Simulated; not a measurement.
Zinc-blende AlSb: width of the whole s-p valence band by level of theory

No measured band width is used here.

```json
[
 {"level (code)": "LDA", "value (eV)": "[?]", "cell (Å³/atom)": "28.87"},
 {"level (code)": "PBE", "value (eV)": "10.73", "cell (Å³/atom)": "28.87"},
 {"level (code)": "RPBE", "value (eV)": "10.70", "cell (Å³/atom)": "28.87"},
 {"level (code)": "PBE-D3(BJ)", "value (eV)": "10.69", "cell (Å³/atom)": "29.06"},
 {"level (code)": "r²SCAN+rVV10", "value (eV)": "[?]", "cell (Å³/atom)": "29.19"},
 {"level (code)": "HSE06", "value (eV)": "[?]", "cell (Å³/atom)": "28.87"},
 {"level (code)": "PBE0", "value (eV)": "11.96", "cell (Å³/atom)": "28.87"},
 {"level (code)": "r²SCAN0", "value (eV)": "12.25", "cell (Å³/atom)": "28.87"},
 {"level (code)": "Hartree–Fock", "value (eV)": "14.81", "cell (Å³/atom)": "30.44"}
]
```

What belongs in the gaps?


- LDA, value (eV): 10.78
- r²SCAN+rVV10, value (eV): 11.10
- HSE06, value (eV): 11.84

Widths are read from band energies on the run's k points.  Values are at the measured cell; PBE-D3(BJ) at the level's own relaxed cell; r²SCAN+rVV10 at the level's own relaxed cell; Hartree–Fock at the level's own equilibrium cell. Cutoffs and k meshes differ between the levels. The program's density-functional and Hartree–Fock values are scalar-relativistic unless marked +SOC, with PAW data made under PBE.
